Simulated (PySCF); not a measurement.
Which orbitals make which state

C3H3F3.
SMILES: `F/C=C\C(F)F`

Theory: PySCF 2.14.0, density-fitted response routines, TDDFT CAM-B3LYP/def2-SVPD, vertical, gas phase, core orbitals frozen in the response. One conformer (not necessarily the lowest) at the PBE0-D3(BJ)/def2-SVP geometry, without solvent, vibrations or thermal averaging. Torsions of this conformer, `[F:1]/[CH:2]=[CH:3]\[CH:4]([F:5])[F:6]`: C2–C3–C4–F5 -121°.

Orbital energies (eV): HOMO-3 -13.31, HOMO-2 -13.11, HOMO-1 -11.53, HOMO -9.82, LUMO 0.49, LUMO+1 1.25, LUMO+2 1.72.

Computed singlets:

| state | E (eV) | f |
| --- | --- | --- |
| S1 | 7.52 | 0.380 |
| S2 | 7.67 | 0.029 |
| S3 | 8.04 | 0.0003 |
| S4 | 8.35 | 0.0000 |
| S5 | 9.11 | 0.0025 |
| S6 | 9.16 | 0.0090 |
| S7 | 9.50 | 0.0065 |
| S8 | 9.73 | 0.0039 |
| S9 | 10.07 | 0.0056 |
| S10 | 10.08 | 0.0046 |

Problem. Which orbital pair leads each of S1, S2, S3, S4 and S5, and how does its energy difference Δε compare with the excitation energy?

Solution. 

```tsv
state	leading configuration	weight	Δε (eV)	E (eV)	E − Δε (eV)	f	other configurations
S1	HOMO→LUMO	0.96	10.31	7.52	-2.79	0.380	–
S2	HOMO→LUMO+1	0.92	11.07	7.67	-3.40	0.029	–
S3	HOMO-1→LUMO	0.94	12.02	8.04	-3.98	0.0003	–
S4	HOMO→LUMO+2	0.85	11.54	8.35	-3.19	0.0000	–
S5	HOMO-2→LUMO	0.76	13.59	9.11	-4.48	0.0025	H-4→L (9%)
```

E − Δε runs from -4.48 to -2.79 eV. By orbital difference alone the order would be S1, S2, S4, S3, S5.

H and L stand for HOMO and LUMO. The other states: S6 9.16 eV, f 0.0090, H→L+3 (78%); S7 9.50 eV, f 0.0065, H→L+4 (51%), H→L+6 (25%); S8 9.73 eV, f 0.0039, H-1→L+1 (48%), H-1→L+2 (40%); S9 10.07 eV, f 0.0056, H→L+6 (41%), H→L+4 (25%), H→L+5 (11%); S10 10.08 eV, f 0.0046, H→L+5 (70%).

Problem. Pair triplets and singlets of the same leading configuration (75% or more in both) and give the splittings.

Solution. 

```
configuration  triplet  E(T) (eV)  singlet  E(S) (eV)  E(S) − E(T) (eV)
    HOMO→LUMO       T1       4.37       S1       7.52             +3.15
  HOMO→LUMO+1       T2       7.46       S2       7.67             +0.22
  HOMO-1→LUMO       T3       7.66       S3       8.04             +0.38
  HOMO→LUMO+2       T4       8.16       S4       8.35             +0.19
```

The 4 triplets are Tamm–Dancoff values, the singlets full response.

Summed over the main configurations (up to three a state, each over 8%) of all 10 singlets, the electron leaves HOMO with weight 5.74, HOMO-1 with weight 1.81, HOMO-2 with weight 0.76 and HOMO-4 with weight 0.09.

The vertical ionisation energy (ΔSCF) is 10.97 eV, 0.90 eV above S10.

Timing: the TDDFT CAM-B3LYP/def2-SVPD run behind this (9 atoms in its input) took 63 s (wall time) on one thread of Arm Neoverse N1, with a peak memory of 0.68 GiB. The host was shared with other jobs.
